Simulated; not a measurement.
System: 3,3,3-trifluoroprop-1-yne, C$_{3}$HF$_{3}$, charge 0, multiplicity 1. SMILES: C#CC(F)(F)F
Structure (B3LYP-D3(BJ)/def2-TZVP minimum search):
```xyz
7

C      2.3167    -0.1977     0.0087
C      1.1258    -0.0961     0.0042
C     -0.3291     0.0281    -0.0012
F     -0.8021     0.2974     1.2287
F     -0.9158    -1.1070    -0.4214
F     -0.7329     1.0187    -0.8165
H      3.3763    -0.2881     0.0127
```


Wanted: enthalpy of formation at 298 K (from the atomisation energy, B3LYP-D3(BJ)/def2-TZVP harmonic zero-point and thermal terms from the program, and the atoms' enthalpies of formation in the G2/97 table; no spin-orbit terms, and no core term in the frozen-core levels), in eV. Cores are frozen in the correlated levels unless marked. UHF or UKS for open shells. Spin-orbit coupling is left out. No relativistic terms. The coupled-cluster limit lacks core correlation, which all-electron functionals hold. CBS(X,Y): correlation extrapolated as X^-3; Hartree-Fock from the larger set. The bracket is a focal-point correction in the basis named.

| level | program | enthalpy of formation at 298 K (eV) | minus last row |
|---|---|---|---|
| HF/cc-pVQZ | unnamed code | 5.89 | 10.26 |
| BLYP-D3(BJ)/def2-TZVPD | unnamed code + dftd3 | -4.61 | -0.24 |
| PBE0/def2-TZVP | unnamed code | -4.59 | -0.22 |
| PBE0/def2-TZVPD | unnamed code | -4.56 | -0.19 |
| r2SCANh-D4/def2-TZVPD | unnamed code + dftd4 | -4.12 | 0.25 |
| r2SCAN0-D4/def2-TZVPD | unnamed code + dftd4 | -3.46 | 0.91 |
| HSE06-D4/def2-TZVPD | unnamed code + dftd4 | -4.70 | -0.33 |
| HSE06/def2-TZVPD | unnamed code | -4.61 | -0.24 |
| wB97X/def2-TZVPD | unnamed code | -4.31 | 0.06 |
| B2PLYP-D3(BJ)/def2-TZVPD | unnamed code + dftd3 | -4.16 | 0.21 |
| MP2/aug-cc-pVQZ | unnamed code | -5.68 | -1.31 |
| MP2/CBS(aug-cc-pVTZ,aug-cc-pVQZ) | unnamed code | -6.00 | -1.63 |
| RI-MP2/aug-cc-pVTZ | unnamed code | -5.22 | -0.85 |
| SCS-MP2/cc-pVTZ | unnamed code | -4.10 | 0.27 |
| CCSD/cc-pVTZ | unnamed code | -2.57 | 1.80 |
| CCSD(T)/STO-3G | unnamed code | 0.04 | 4.41 |
| CCSD(T)/cc-pVTZ | unnamed code | -3.39 | 0.98 |
| RI-MP2/CBS(aug-cc-pVTZ,aug-cc-pVQZ)+[CCSD(T)-MP2]/aug-cc-pVDZ | unnamed code | -4.28 | 0.09 |
| RI-MP2/CBS(cc-pVTZ,cc-pVQZ)+[CCSD(T)-MP2]/cc-pVTZ | unnamed code | -4.33 | 0.04 |
| RI-MP2/CBS(aug-cc-pVTZ,aug-cc-pVQZ)+[CCSD(T)-MP2]/aug-cc-pVQZ | unnamed code | -4.36 | 0.01 |
| CCSD(T)/CBS(aug-cc-pVTZ,aug-cc-pVQZ) | unnamed code | -4.37 | 0.00 |
